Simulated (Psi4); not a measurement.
**A workflow on SiH2F2 (SMILES F[SiH2]F)**

Wanted: a structure relaxation (singlet SiH2F2, PBE/def2-SVPD), then the energy (doublet [SiH2F2]+, UPBE/def2-SVPD), then a geometry optimisation (doublet [SiH2F2]+, UPBE/def2-SVPD), then a single-point energy (doublet [SiH2F2]−, UPBE/def2-SVPD), then a structure relaxation (doublet [SiH2F2]−, UPBE/def2-SVPD) of F2H2Si. 

The calculation is run with Psi4 1.11.

### Step 1. The system as given

SiH2F2 has 5 atoms, charge 0, and is taken as a singlet. As SMILES, `F[SiH2]F`. The shape is that of a PBE0-D4/def2-TZVP optimisation. The run starts from this shape.

Bond lengths: F1–Si2 1.586 Å, Si2–F3 1.586 Å, Si2–H4 1.474 Å, Si2–H5 1.474 Å. Angles: F1–Si2–F3 108.0°, F1–Si2–H4 108.5°, F1–Si2–H5 108.5°, F3–Si2–H4 108.5°, F3–Si2–H5 108.5°, H4–Si2–H5 114.6°.

### Step 2. A structure relaxation at PBE/def2-SVPD (density fitting) (run 1)

f2h2si.dat

```
memory 1600 mb

molecule {
  0 1
  F
  Si 1 R2
  F 2 R3 1 A3
  H 2 R4 1 A4 3 D4
  H 2 R5 4 A5 1 D5

  R2 = 1.585591
  R3 = 1.5856
  A3 = 107.97573
  R4 = 1.474499
  A4 = 108.51585
  D4 = 117.43526
  R5 = 1.474495
  A5 = 114.61632
  D5 = -121.45526
  symmetry c1
}

set globals {
  basis     def2-SVPD
  reference rks
}

e, wfn = opt("pbe", return_wfn=True)
```

On the command line:

```bash
$ psi4 -n 1 f2h2si.dat f2h2si.out
```

f2h2si.out:

```text
[...]
  Running in c1 symmetry.
[...]
  Nuclear repulsion =  118.741904054613244
[...]
  Multiplicity = 1
[...]
  Nalpha       = 17
  Nbeta        = 17
[...]
    Number of basis functions: 86
[...]
   @DF-RKS iter   1:  -489.80698753321747   -2.12662e-01   6.43320e-03 ADIIS/DIIS
[...]
   @DF-RKS iter   6:  -489.91684101861915   -7.27596e-12   6.06854e-09 DIIS
[...]
    Orbital Energies [Eh]
    ---------------------
    Doubly Occupied:
       1A    -65.510780     2A    -24.280468     3A    -24.280424
       4A     -5.149445     5A     -3.567238     6A     -3.564999
       7A     -3.561284     8A     -1.084949     9A     -1.069295
      10A     -0.525694    11A     -0.442575    12A     -0.423162
      13A     -0.417512    14A     -0.378434    15A     -0.371220
      16A     -0.370076    17A     -0.315372
[...]
  @DF-RKS Final Energy:  -489.91684101861915
   => Energetics <=
    Nuclear Repulsion Energy =            115.0391194578435972
    One-Electron Energy =                -909.2838507149238012
    Two-Electron Energy =                 346.5357690259478431
    DFT Exchange-Correlation Energy =     -42.2078787874868411
    Empirical Dispersion Energy =           0.0000000000000000
    VV10 Nonlocal Energy =                  0.0000000000000000
    Total Energy =                       -489.9168410186191522
[...]
  -Total Gradient:
     Atom            X                  Y                   Z
    ------   -----------------  -----------------  -----------------
       1       -0.000000003231    -0.000165829998    -0.000115441697
       2        0.000000008663    -0.000187972209    -0.000136902716
       3       -0.000000003204    -0.000160720585    -0.000122432452
       4       -0.000006691075    -0.000153889308    -0.000112088117
       5        0.000006688914    -0.000153892210    -0.000112090266
[...]
```

On the terminal:

```text
Optimizer: Optimization complete!
```

It took 62 s on 1 thread of Intel Xeon at 2.50GHz (Skylake/Cascade Lake), shared host; peak memory 0.51 GiB.

The path in brief:

```
step  energy from the first frame kept (eV)  largest force (eV/Å)
   0                                 0.0000                2.0511
   1                                -0.1036                0.8225
   2                                -0.1148                0.1862
   3                                -0.1154                0.0690
   4                                -0.1154                0.0270
   5                                -0.1154                0.0120
```

After the run. Bond lengths: F1–Si2 1.642 Å, Si2–F3 1.642 Å, Si2–H4 1.490 Å, Si2–H5 1.490 Å. Angles: F1–Si2–F3 107.9°, F1–Si2–H4 108.0°, F1–Si2–H5 108.0°, F3–Si2–H4 108.0°, F3–Si2–H5 108.0°, H4–Si2–H5 116.6°.

### Step 3. The doublet cation: the energy at UPBE/def2-SVPD (density fitting) (run 2)

f2h2si.dat

```
memory 1.6 GB

molecule m {
  1 2
  F     -1.118502     0.556893     0.997840
  Si    -0.006637    -0.000950    -0.073664
  F      1.289142    -0.538618     0.779228
  H     -0.600925    -1.163939    -0.790766
  H      0.438775     1.145707    -0.914344
  symmetry c1
}

set basis def2-SVPD
set reference uks

e, wfn = energy("pbe", return_wfn=True)
```

On the command line:

```bash
$ psi4 -n 1 f2h2si.dat f2h2si.out
```

f2h2si.out:

```text
[...]
  Running in c1 symmetry.
[...]
  Nuclear repulsion =  115.039121338288481
[...]
  Multiplicity = 2
[...]
  Nalpha       = 17
  Nbeta        = 16
[...]
    Number of basis functions: 86
[...]
   @DF-UKS iter   1:  -489.38609739830463    1.18340e-01   5.46635e-03 ADIIS/DIIS
[...]
   @DF-UKS iter   9:  -489.46570833488494   -7.47359e-07   7.75900e-07 DIIS
[...]
   @S^2 Observed:                7.545888323E-01
[...]
  @DF-UKS Final Energy:  -489.46570833488494
   => Energetics <=
    Nuclear Repulsion Energy =            115.0391213382884814
    One-Electron Energy =                -899.5428352824507101
    Two-Electron Energy =                 336.8705511182100167
    DFT Exchange-Correlation Energy =     -41.8325455089327676
    Empirical Dispersion Energy =           0.0000000000000000
    VV10 Nonlocal Energy =                  0.0000000000000000
    Total Energy =                       -489.4657083348849369
[...]
 Multipole Moments:
 ------------------------------------------------------------------------------------
     Multipole            Electronic (a.u.)      Nuclear  (a.u.)        Total (a.u.)
 ------------------------------------------------------------------------------------
 L = 1.  Multiply by 2.5417464519 to convert [e a0] to [Debye]
 Dipole X            :          0.1428600           -0.3135562           -0.1706962
 Dipole Y            :          0.0156711           -0.0343970           -0.0187259
 Dipole Z            :          1.4948252           -3.2809230           -1.7860978
 Magnitude           :                                                    1.7943337
[...]
```

Run time: 16 s. Hardware: 1 thread of Intel Xeon at 2.50GHz (Skylake/Cascade Lake), shared host; peak memory 0.46 GiB.

### Step 4. The doublet cation: a geometry optimisation at UPBE/def2-SVPD (density fitting) (run 3)

f2h2si.py

```python
import psi4

psi4.set_memory('1600 MB')
psi4.set_num_threads(1)
psi4.core.set_output_file('psi4.out', False)

m = psi4.geometry("""
1 2
F     -2.11366245     1.05237525     1.88564432
Si    -0.01254211    -0.00179524    -0.13920479
F      2.43612532    -1.01784051     1.47252751
H     -1.13558367    -2.19952594    -1.49433117
H      0.82916458     2.16507245    -1.72785974
units au
symmetry c1
""")

psi4.set_options({
    'basis': 'def2-SVPD',
    'reference': 'uks',
    'geom_maxiter': 50,
})

e, wfn = psi4.optimize("pbe", molecule=m, return_wfn=True)
print('E =', round(e, 9))
print(m.to_string(dtype='xyz', units='Angstrom'))
```

On the command line:

```bash
$ python f2h2si.py
```

psi4.out:

```text
[...]
  Running in c1 symmetry.
[...]
  Nuclear repulsion =  115.039121198792131
[...]
  Multiplicity = 2
[...]
  Nalpha       = 17
  Nbeta        = 16
[...]
    Number of basis functions: 86
[...]
   @DF-UKS iter   1:  -489.38609742378713    1.18340e-01   5.46635e-03 ADIIS/DIIS
[...]
   @DF-UKS iter   7:  -489.47758507550225   -3.29692e-12   4.19087e-09 DIIS
[...]
   @S^2 Observed:                7.556988806E-01
[...]
  @DF-UKS Final Energy:  -489.47758507550225
   => Energetics <=
    Nuclear Repulsion Energy =            116.2560636347007232
    One-Electron Energy =                -901.9122846708563657
    Two-Electron Energy =                 338.0251857729762150
    DFT Exchange-Correlation Energy =     -41.8465498123227917
    Empirical Dispersion Energy =           0.0000000000000000
    VV10 Nonlocal Energy =                  0.0000000000000000
    Total Energy =                       -489.4775850755022475
[...]
  -Total Gradient:
     Atom            X                  Y                   Z
    ------   -----------------  -----------------  -----------------
       1        0.000009691736    -0.000010022611    -0.000105753851
       2       -0.000014169423    -0.000001556649    -0.000148359813
       3       -0.000029575761     0.000007844016    -0.000102198399
       4       -0.000014557595    -0.000010396790    -0.000108233083
       5       -0.000006223997     0.000008116499    -0.000109225325
[...]
```

Standard output:

```text
Some dependencies such as QCElemental have not yet finished migration to pydantic v2. If issues are encountered please downgrade pydantic or upgrade QCElemental as appropriate
	Previous geometry is closer to target in internal coordinates, so using that one.

	Best geometry has RMS(Delta(q)) = 1.98e-04

	Change in internal coordinate of 5.66e-01 exceeds limit of 5.00e-01.
	Skipping Hessian update for step 2.
	Change in internal coordinate of 5.95e-01 exceeds limit of 5.00e-01.
	Skipping Hessian update for step 1.
	Energy has increased in a minimization.
	Energy ratio indicates iffy step.
	Intrafrag trust radius decreased to   0.25.
	Energy has increased in a minimization.
	Energy ratio indicates iffy step.
	Intrafrag trust radius decreased to 0.0625.
	Energy has increased in a minimization.
	Energy ratio indicates iffy step.
	Intrafrag trust radius decreased to  0.141.
Optimizer: Optimization complete!
E = -489.477585076
5
1 2 F2H2Si
F                    -1.201308910018     0.567818401117     0.505421833096
Si                   -0.040094776517    -0.004398291253    -0.419535782581
F                     1.276413905175    -0.559579532384     0.280446705656
H                    -0.595351879798    -1.002851704559    -1.531298232717
H                     0.292574760030     0.969636932702    -1.636836574490
```

It took 3 min on 1 thread of Intel Xeon at 2.50GHz (Skylake/Cascade Lake), shared host; peak memory 0.51 GiB.

The path in brief:

```
step  energy from the first frame kept (eV)  largest force (eV/Å)
   0                                 0.0000                3.1857
   1                                -0.1562                1.6821
   2                                -0.2188                0.5503
   3                                -0.2592                0.2560
   4                                -0.3127                0.0991
   5                                -0.3119                0.2572
   6                                -0.3197                0.0604
   7                                -0.3174                0.1288
   8                                -0.3214                0.0670
   9                                -0.3232                0.0250
  10                                -0.3232                0.0077
```

After the run. Bond lengths: F1–Si2 1.591 Å, Si2–F3 1.591 Å, Si2–H4 1.594 Å, Si2–H5 1.594 Å. Angles: F1–Si2–F3 118.3°, F1–Si2–H4 112.1°, F1–Si2–H5 112.1°, F3–Si2–H4 112.1°, F3–Si2–H5 112.1°, H4–Si2–H5 85.6°.

### Step 5. The doublet anion: the energy at UPBE/def2-SVPD (density fitting) (run 4)

f2h2si.py

```python
import psi4

psi4.set_memory('1600 MB')
psi4.set_num_threads(1)
psi4.set_output_file('f2h2si.out', False)

geom = psi4.geometry("""
-1 2
F     -2.11366245     1.05237525     1.88564432
Si    -0.01254211    -0.00179524    -0.13920479
F      2.43612532    -1.01784051     1.47252751
H     -1.13558367    -2.19952594    -1.49433117
H      0.82916458     2.16507245    -1.72785974
units bohr
symmetry c1
""")

psi4.set_options(dict(basis='def2-SVPD', reference='uks'))

result, w = psi4.energy("pbe", return_wfn=True)
print('E =', round(result, 9))
```

On the command line:

```bash
$ python f2h2si.py
```

f2h2si.out:

```text
[...]
  Running in c1 symmetry.
[...]
  Nuclear repulsion =  115.039121198792131
[...]
  Multiplicity = 2
[...]
  Nalpha       = 18
  Nbeta        = 17
[...]
    Number of basis functions: 86
[...]
   @DF-UKS iter   1:  -489.66509742471641   -1.60660e-01   7.42959e-03 ADIIS/DIIS
[...]
   @DF-UKS iter   9:  -489.85993135668980   -3.13879e-07   9.30159e-07 DIIS
[...]
   @S^2 Observed:                7.508634514E-01
[...]
  @DF-UKS Final Energy:  -489.85993135668980
   => Energetics <=
    Nuclear Repulsion Energy =            115.0391211987921309
    One-Electron Energy =                -916.0478719440610575
    Two-Electron Energy =                 353.5100535132785922
    DFT Exchange-Correlation Energy =     -42.3612341246995001
    Empirical Dispersion Energy =           0.0000000000000000
    VV10 Nonlocal Energy =                  0.0000000000000000
    Total Energy =                       -489.8599313566897990
[...]
 Multipole Moments:
 ------------------------------------------------------------------------------------
     Multipole            Electronic (a.u.)      Nuclear  (a.u.)        Total (a.u.)
 ------------------------------------------------------------------------------------
 L = 1.  Multiply by 2.5417464519 to convert [e a0] to [Debye]
 Dipole X            :          0.2641372           -0.3135562           -0.0494190
 Dipole Y            :          0.0289677           -0.0343970           -0.0054294
 Dipole Z            :          2.7636750           -3.2809230           -0.5172480
 Magnitude           :                                                    0.5196318
[...]
```

The script printed:

```text
E = -489.859931357
```

It took 20 s on 1 thread of Intel Xeon at 2.50GHz (Skylake/Cascade Lake), shared host; peak memory 0.46 GiB.

### Step 6. The doublet anion: a structure relaxation at UPBE/def2-SVPD (density fitting) (run 5)

f2h2si.xyz

```xyz
5
F2H2Si
F     -1.118502     0.556893     0.997840
Si    -0.006637    -0.000950    -0.073664
F      1.289142    -0.538618     0.779228
H     -0.600925    -1.163939    -0.790766
H      0.438775     1.145707    -0.914344
```

run.py

```python
import psi4

psi4.set_memory(1600000000)
psi4.set_num_threads(1)
psi4.core.set_output_file('run.log', False)

with open('f2h2si.xyz') as f:
    atoms = ''.join(f.readlines()[2:])
molecule = psi4.geometry('-1 2\n' + atoms + 'symmetry c1')

psi4.set_options(dict(basis='def2-SVPD', reference='uks', geom_maxiter=50))

E, wfn = psi4.optimize('pbe', molecule=molecule, return_wfn=True)
print(f'total energy {E:.8f} hartree = {E * 27.211386:.5f} eV')
molecule.save_xyz_file('final.xyz', False)
```

On the command line:

```bash
$ python run.py
```

run.log:

```text
[...]
  Running in c1 symmetry.
[...]
  Nuclear repulsion =  115.039121338288481
[...]
  Multiplicity = 2
[...]
  Nalpha       = 18
  Nbeta        = 17
[...]
    Number of basis functions: 86
[...]
   @DF-UKS iter   1:  -489.66509739764069   -1.60660e-01   7.42959e-03 ADIIS/DIIS
[...]
   @DF-UKS iter   6:  -489.90410123586736   -1.64846e-12   6.16803e-09 DIIS
[...]
   @S^2 Observed:                7.519484685E-01
[...]
  @DF-UKS Final Energy:  -489.90410123586736
   => Energetics <=
    Nuclear Repulsion Energy =            103.8073348169184271
    One-Electron Energy =                -895.8060986049706571
    Two-Electron Energy =                 344.4777609545006953
    DFT Exchange-Correlation Energy =     -42.3830984023158521
    Empirical Dispersion Energy =           0.0000000000000000
    VV10 Nonlocal Energy =                  0.0000000000000000
    Total Energy =                       -489.9041012358673584
[...]
  -Total Gradient:
     Atom            X                  Y                   Z
    ------   -----------------  -----------------  -----------------
       1       -0.000017114635     0.000010664813     0.000055320624
       2        0.000000385226    -0.000000059958     0.000002146723
       3        0.000027131915    -0.000009468850     0.000051288493
       4        0.000003559776     0.000006079065     0.000008800122
       5       -0.000001825484    -0.000005883769     0.000009440381
[...]
```

The script printed:

```text
Some dependencies such as QCElemental have not yet finished migration to pydantic v2. If issues are encountered please downgrade pydantic or upgrade QCElemental as appropriate
	Change in internal coordinate of 6.47e-01 exceeds limit of 5.00e-01.
	Skipping Hessian update for step 3.
	Change in internal coordinate of 7.99e-01 exceeds limit of 5.00e-01.
	Skipping Hessian update for step 2.
	Change in internal coordinate of 8.56e-01 exceeds limit of 5.00e-01.
	Skipping Hessian update for step 1.
	Change in internal coordinate of 5.14e-01 exceeds limit of 5.00e-01.
	Skipping Hessian update for step 4.
	Change in internal coordinate of 7.68e-01 exceeds limit of 5.00e-01.
	Skipping Hessian update for step 3.
	Change in internal coordinate of 9.21e-01 exceeds limit of 5.00e-01.
	Skipping Hessian update for step 2.
	Change in internal coordinate of 9.77e-01 exceeds limit of 5.00e-01.
	Skipping Hessian update for step 1.
	Change in internal coordinate of 6.05e-01 exceeds limit of 5.00e-01.
	Skipping Hessian update for step 4.
	Change in internal coordinate of 8.59e-01 exceeds limit of 5.00e-01.
	Skipping Hessian update for step 3.
	Change in internal coordinate of 1.01e+00 exceeds limit of 5.00e-01.
	Skipping Hessian update for step 2.
	Change in internal coordinate of 1.07e+00 exceeds limit of 5.00e-01.
	Skipping Hessian update for step 1.
	Change in internal coordinate of 6.28e-01 exceeds limit of 5.00e-01.
	Skipping Hessian update for step 4.
	Change in internal coordinate of 8.81e-01 exceeds limit of 5.00e-01.
	Skipping Hessian update for step 3.
	Change in internal coordinate of 1.03e+00 exceeds limit of 5.00e-01.
	Skipping Hessian update for step 2.
	Change in internal coordinate of 1.09e+00 exceeds limit of 5.00e-01.
	Skipping Hessian update for step 1.
	Previous geometry is closer to target in internal coordinates, so using that one.

	Best geometry has RMS(Delta(q)) = 3.18e-06

Optimizer: Optimization complete!
total energy -489.90410124 hartree = -13330.96960 eV
```

Wall time 3.8 min (1 thread of Intel Xeon at 2.50GHz (Skylake/Cascade Lake), shared host); peak memory 0.51 GiB.

Steps, from the record of the run:

```
step  energy from the first frame kept (eV)  largest force (eV/Å)
   0                                 0.0000                0.8541
   1                                -0.0616                0.5469
   2                                -0.1758                0.4237
   3                                -0.4098                1.7638
   4                                -0.7467                2.4493
   5                                -0.8247                1.8948
   6                                -0.9786                1.0325
   7                                -1.1656                0.5285
   8                                -1.1999                0.1151
   9                                -1.2016                0.0587
  10                                -1.2019                0.0152
  11                                -1.2019                0.0116
  12                                -1.2019                0.0030
```

After the run. Bond lengths: F1–Si2 1.800 Å, Si2–F3 1.800 Å, Si2–H4 1.528 Å, Si2–H5 1.528 Å. Angles: F1–Si2–F3 168.2°, F1–Si2–H4 93.4°, F1–Si2–H5 93.4°, F3–Si2–H4 93.4°, F3–Si2–H5 93.4°, H4–Si2–H5 108.6°.

### Step 7. Results

| quantity | value |
| --- | --- |
| run 1, PBE/def2-SVPD: total energy at the end | -489.91684 Eh |
| run 1, PBE/def2-SVPD: dipole moment | 1.84 D |
| run 1, PBE/def2-SVPD: HOMO energy | -8.58 eV |
| run 1, PBE/def2-SVPD: LUMO energy | -0.89 eV |
| run 1, PBE/def2-SVPD: HOMO–LUMO gap | 7.70 eV |
| doublet cation, run 2: total energy | -489.46571 Eh |
| doublet cation, run 2: HOMO energy (highest over α and β) | -17.11 eV |
| doublet cation, run 2: LUMO energy (lowest over α and β) | -15.97 eV |
| doublet cation, run 2: ⟨S²⟩ | 0.755 |
| doublet cation, run 3: total energy at the end | -489.47759 Eh |
| doublet cation, run 3: HOMO energy (highest over α and β) | -16.42 eV |
| doublet cation, run 3: LUMO energy (lowest over α and β) | -14.82 eV |
| doublet cation, run 3: ⟨S²⟩ | 0.756 |
| doublet anion, run 4: total energy | -489.85993 Eh |
| doublet anion, run 4: HOMO energy (highest over α and β) | 3.58 eV |
| doublet anion, run 4: LUMO energy (lowest over α and β) | 3.97 eV |
| doublet anion, run 4: ⟨S²⟩ | 0.751 |
| doublet anion, run 5: total energy at the end | -489.90410 Eh |
| doublet anion, run 5: HOMO energy (highest over α and β) | 1.39 eV |
| doublet anion, run 5: LUMO energy (lowest over α and β) | 2.95 eV |
| doublet anion, run 5: ⟨S²⟩ | 0.752 |
| adiabatic electron affinity (to the doublet anion, no zero-point term) | -0.347 eV |
| adiabatic ionisation energy (to the doublet cation, no zero-point term) | 11.953 eV |

What this shows: The adiabatic electron affinity (to the doublet anion, no zero-point term) is −0.35 eV (−8.0 kcal/mol). A negative value puts this state of the anion above the relaxed parent: the electron is not bound at this level, and such a value depends on the basis. The adiabatic ionisation energy (to the doublet cation, no zero-point term) is 11.95 eV (276 kcal/mol). The optimisation (run 1, PBE/def2-SVPD) took 6 steps and changed the energy by -0.115 eV. The optimisation (doublet cation, run 3) took 11 steps and changed the energy by -0.323 eV. The HOMO (doublet anion, run 4) lies at positive energy, 3.58 eV, as semi-local functionals often give for anions; only total energies tell whether the electron is bound.
